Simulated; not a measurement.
C4H7N can be A, `C1=NCCC1`, or B, `CC1=C(N)C1`.

Isolated molecules relaxed with PBE0-D4/def2-TZVP; ΔE leaves out vibrations. CCSD(T)/CBS is the MP2 limit (def2-TZVPP, def2-QZVPP) plus CCSD(T) − MP2 in def2-TZVPP, frozen cores. DFT in def2-TZVPP. B3LYP here is the variant with VWN-RPA as its local correlation; programs differ in this. Each species was taken in one conformer, which may not be the lowest.

(1) Which isomer does CCSD(T)/CBS put lower? Give the gap. (Best estimate.)

(2) Give E(B) − E(A) in kJ/mol with r2SCAN-D4, B2PLYP, PBE-D4, LDA (SPW92), MP2/def2-TZVPP, B3LYP-D4, HF/def2-TZVPP. (An estimate is asked.)

(3) Does the order hold for the free energy at 298.15 K (harmonic terms from PBE0-D4)? (An estimate is asked.)

Largest T1 diagnostic: 0.011.

## Answers

(1) The calculation gave: A, by 179.1 kJ/mol.

(2) Computed: r2SCAN-D4 162.7, B2PLYP 167.8, PBE-D4 154.3, LDA (SPW92) 155.1, MP2/def2-TZVPP 172.6, B3LYP-D4 163.8, HF/def2-TZVPP 183.6. None reverses the order clearly.

(3) Computed: Yes: G(B) − G(A) = +166.9 kJ/mol, for one conformer each.

From BLYP to BHLYP (50 % exact exchange), in def2-TZVPP and without D4, E(B) − E(A) moves by +19.9 kJ/mol. The D4 term adds +4.7 kJ/mol with B3LYP and +2.1 kJ/mol with PBE0; it sums over pairs of atoms, weighted by their polarisabilities, and B3LYP, whose exchange is more repulsive, gets the larger term.

Wall times of runs on species here (12 atoms): PBE-D4/def2-TZVPP single point (2 runs), 2.2 to 2.6 s each; B3LYP-D4/def2-TZVPP single point (2 runs), 3.8 to 4.1 s each; MP2/def2-QZVPP single point (2 runs), 22 to 24 s each; CCSD(T)/def2-TZVPP single point (2 runs), 2.1 to 2.6 min each. They ran on 4 threads of Arm Neoverse V1 or Arm Neoverse V2. The hosts were shared, so the times are rough. The program was a development build.
